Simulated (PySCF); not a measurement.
Gas-phase reaction: 2 SiH₂Cl + H₃SiOH + HOCl = O₂ + 3 SiH₃Cl

Computed with PySCF and rigid-rotor harmonic-oscillator thermochemistry at 1 bar. † marks an energy on the PBE0/def2-TZVP geometry and frequencies; other levels use their own. MP2 freezes the core. 6-31G* has spherical d functions here. Open shells (unrestricted): SiH₂Cl (multiplicity 2), O₂ (multiplicity 3); the rest are closed-shell singlets. SiH₂Cl, H₃SiOH: computed as isolated molecules; such fragments, hydroxides, amides, oligomers or adducts are transient or little studied in the gas. MP2 isn't extrapolated to the basis-set limit.

MP2/def2-SVP† gives ΔH°(298 K) = -170 kJ.

**Question.** What do PBE0/def2-TZVP, HF/6-31G*, PBE0/def2-SVP† give?

**Answer.** PBE0/def2-TZVP: -129 kJ; HF/6-31G*: -189 kJ; PBE0/def2-SVP†: -168 kJ. For scale, ΔH°(298 K) is -170 kJ at this level, -139 kJ at ωB97M-V/def2-TZVP†, and runs from -189 to 91 kJ over the 20 levels computed.
